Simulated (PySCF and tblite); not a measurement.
The numbers below are computed, except where a source is named.
Molecule: C₄H₉N, numbered as in [CH2:1]1[CH2:2][CH2:3][NH:4][CH2:5]1; H are named by their carrier, a and b as at the first point (Å):

```
C1      -1.012   -0.636   -0.196
C2       0.451   -1.087   -0.344
C3       1.250    0.084    0.229
N4       0.452    1.222   -0.185
C5      -0.926    0.869    0.114
H1a     -1.511   -1.165    0.615
H1b     -1.569   -0.818   -1.112
H2a      0.700   -1.211   -1.396
H2b      0.656   -2.020    0.177
H3a      2.255    0.157   -0.189
H3b      1.330   -0.011    1.326
H4       0.734    2.086    0.264
H5a     -1.596    1.465   -0.509
H5b     -1.189    1.050    1.170
```

The ring 1–2–3–4–5 is held at Altona–Sundaralingam phase angles P (ν_j = ν_max cos(P + 144°(j − 2)), ν_j about the bond from ring atom j to j + 1, counted from 0) and the rest relaxed at GFN2-xTB. Energies: PBE0/pcSseg-1 + D3(BJ). Couplings: B3LYP/6-31G* with H pcJ-1, gas phase, for ¹H. Programs: tblite and PySCF.

(1) How do the most sensitive couplings change along the phase angle P?

(2) Set ³J(H3a,H4) against its H–C–N–H torsion.

(3) With the energies 0.00, 0.00, 0.53, 0.89, 0.50, 0.01, 0.01, 0.48, 0.88, 0.54 kcal/mol at these points, what are the Boltzmann averages at 298 K?

## Answers

(1) 
```json
{"phase angle P °": "0", "³J(H3a,H4)": "0.1", "³J(H4,H5a)": "-0.5", "³J(H1a,H2a)": "8.3", "³J(H1b,H2b)": "1.3", "³J(H1a,H5a)": "2.0", "³J(H2b,H3a)": "0.0", "³J(H1b,H5b)": "7.1", "³J(H2a,H3b)": "11.0", "³J(H3b,H4)": "3.9"}
{"phase angle P °": "36", "³J(H3a,H4)": "-0.5", "³J(H4,H5a)": "0.0", "³J(H1a,H2a)": "1.4", "³J(H1b,H2b)": "8.3", "³J(H1a,H5a)": "0.0", "³J(H2b,H3a)": "2.1", "³J(H1b,H5b)": "11.0", "³J(H2a,H3b)": "7.1", "³J(H3b,H4)": "5.6"}
{"phase angle P °": "72", "³J(H3a,H4)": "0.6", "³J(H4,H5a)": "-0.5", "³J(H1a,H2a)": "0.1", "³J(H1b,H2b)": "12.7", "³J(H1a,H5a)": "0.2", "³J(H2b,H3a)": "8.9", "³J(H1b,H5b)": "11.3", "³J(H2a,H3b)": "1.2", "³J(H3b,H4)": "9.2"}
{"phase angle P °": "108", "³J(H3a,H4)": "7.5", "³J(H4,H5a)": "1.3", "³J(H1a,H2a)": "0.3", "³J(H1b,H2b)": "12.9", "³J(H1a,H5a)": "0.1", "³J(H2b,H3a)": "11.9", "³J(H1b,H5b)": "11.3", "³J(H2a,H3b)": "0.1", "³J(H3b,H4)": "10.2"}
{"phase angle P °": "144", "³J(H3a,H4)": "13.6", "³J(H4,H5a)": "8.4", "³J(H1a,H2a)": "0.0", "³J(H1b,H2b)": "12.1", "³J(H1a,H5a)": "2.2", "³J(H2b,H3a)": "11.8", "³J(H1b,H5b)": "7.5", "³J(H2a,H3b)": "0.1", "³J(H3b,H4)": "7.3"}
{"phase angle P °": "180", "³J(H3a,H4)": "14.5", "³J(H4,H5a)": "13.6", "³J(H1a,H2a)": "1.8", "³J(H1b,H2b)": "7.8", "³J(H1a,H5a)": "7.8", "³J(H2b,H3a)": "11.4", "³J(H1b,H5b)": "2.0", "³J(H2a,H3b)": "0.1", "³J(H3b,H4)": "5.6"}
{"phase angle P °": "216", "³J(H3a,H4)": "13.6", "³J(H4,H5a)": "14.5", "³J(H1a,H2a)": "7.9", "³J(H1b,H2b)": "1.7", "³J(H1a,H5a)": "11.4", "³J(H2b,H3a)": "7.8", "³J(H1b,H5b)": "0.1", "³J(H2a,H3b)": "2.0", "³J(H3b,H4)": "7.9"}
{"phase angle P °": "252", "³J(H3a,H4)": "8.4", "³J(H4,H5a)": "13.6", "³J(H1a,H2a)": "12.1", "³J(H1b,H2b)": "0.0", "³J(H1a,H5a)": "11.8", "³J(H2b,H3a)": "2.2", "³J(H1b,H5b)": "0.1", "³J(H2a,H3b)": "7.5", "³J(H3b,H4)": "12.5"}
{"phase angle P °": "288", "³J(H3a,H4)": "1.3", "³J(H4,H5a)": "7.5", "³J(H1a,H2a)": "12.9", "³J(H1b,H2b)": "0.3", "³J(H1a,H5a)": "12.0", "³J(H2b,H3a)": "0.1", "³J(H1b,H5b)": "0.1", "³J(H2a,H3b)": "11.3", "³J(H3b,H4)": "12.1"}
{"phase angle P °": "324", "³J(H3a,H4)": "-0.5", "³J(H4,H5a)": "0.6", "³J(H1a,H2a)": "12.7", "³J(H1b,H2b)": "0.1", "³J(H1a,H5a)": "8.9", "³J(H2b,H3a)": "0.2", "³J(H1b,H5b)": "1.3", "³J(H2a,H3b)": "11.3", "³J(H3b,H4)": "6.4"}
```
Values in Hz.

(2) -166°: 14.5 Hz, -158°: 13.6 Hz, -157°: 13.6 Hz, -135°: 8.4 Hz, -132°: 7.5 Hz, -104°: 1.3 Hz, -102°: 0.6 Hz, -80°: -0.5 Hz, -79°: -0.5 Hz, -71°: 0.1 Hz.

(3) ³J(H3a,H4) 6.4, ³J(H4,H5a) 6.4, ³J(H1a,H2a) 5.4, ³J(H1b,H2b) 5.3, ³J(H1a,H5a) 5.5, ³J(H2b,H3a) 5.5, ³J(H1b,H5b) 5.1, ³J(H2a,H3b) 5.1, ³J(H3b,H4) 7.0 Hz, over these points alone; points not sampled, such as mirror images that interchange a and b, would even out couplings that symmetry makes equal.

Cost: the run behind this (14 atoms in its input) took 1.9 min (wall time) on one thread of AMD EPYC 9R45, with a peak memory of 0.76 GiB. The host was shared, so the time is rough.
